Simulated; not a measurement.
Program: an electronic-structure code.

input.yaml

```yaml
crystal:
  periodic: [false, false, false]
  atoms:
    - { symbol: Si, position_ang: [-0.883986, -0.654308, 0.122486] }
    - { symbol: Si, position_ang: [-0.452567, 1.379645, 1.237626] }
    - { symbol: H, position_ang: [-2.299916, -1.055456, 0.392146] }
    - { symbol: H, position_ang: [-0.002221, -1.718946, 0.694394] }
    - { symbol: C, position_ang: [-0.598738, -0.510443, -1.745055] }
    - { symbol: H, position_ang: [3.570207, -0.385342, 0.615533] }
    - { symbol: H, position_ang: [3.35539, -1.115264, 0.620602] }
    - { symbol: H, position_ang: [-0.710946, 1.244007, 2.702731] }
    - { symbol: H, position_ang: [-1.325813, 2.470649, 0.705867] }
    - { symbol: H, position_ang: [0.970853, 1.794836, 1.048669] }
    - { symbol: H, position_ang: [-0.81027, -1.470389, -2.243201] }
    - { symbol: H, position_ang: [0.444603, -0.234274, -1.965229] }
    - { symbol: H, position_ang: [-1.256492, 0.255183, -2.186469] }
basis:
  gaussian: { orbitals: def2-SVP }
hamiltonian:
  xc: b3lyp
neb:
  order_check: false
  images: 7
  f_tol: 0.05
  max_iterations: 8
  max_displacement: 0.5
  optimiser: bfgs
  final_atoms:
    - { symbol: Si, position_ang: [-0.61646069, -1.79346248, -0.2225465] }
    - { symbol: Si, position_ang: [0.85292286, 2.19340548, 1.60859738] }
    - { symbol: H, position_ang: [-1.96991634, -1.55950892, 0.3643155] }
    - { symbol: H, position_ang: [-0.42839631, -3.26529332, -0.39448804] }
    - { symbol: C, position_ang: [-0.43993149, -0.90184688, -1.87617003] }
    - { symbol: H, position_ang: [2.08372729, 1.70850051, 0.92118999] }
    - { symbol: H, position_ang: [0.40463141, -1.30447552, 0.75305982] }
    - { symbol: H, position_ang: [0.66864306, 1.4539362, 2.88883511] }
    - { symbol: H, position_ang: [-0.32874688, 1.96676746, 0.72773662] }
    - { symbol: H, position_ang: [0.98364919, 3.65246262, 1.88962581] }
    - { symbol: H, position_ang: [-1.20309115, -1.24823392, -2.59173656] }
    - { symbol: H, position_ang: [0.55178024, -1.08819825, -2.31864617] }
    - { symbol: H, position_ang: [-0.55870718, 0.18584503, -1.74967294] }
  initial_path: idpp
```

Command:

```bash
$ dft run input.yaml --threads 2 --pin off --max-ram 3072MiB --backend cpu --events-out ev --progress --plain --runs-dir out
```

Question: What does the program answer?

Answer: The input was rejected before any iteration.

```
Error: YAML parse error: error: line 27 column 14: unknown variant `bfgs`, expected one of quadratic_models, fire, lbfgs
  --> <input>:27:14
   |
25 |   max_iterations: 8
26 |   max_displacement: 0.5
27 |   optimiser: bfgs
   |              ^ unknown variant `bfgs`, expected one of quadratic_models, fire, lbfgs
28 |   final_atoms:
29 |     - { symbol: Si, position_ang: [-0.61646069, -1.79346248, -0.2225465] }
```

Cost: the B3LYP/def2-SVP path search behind this (13 atoms in its input) lasted 0.02 s of wall time on 2 threads of Arm Neoverse V1. The host was shared, and the program was a development build.
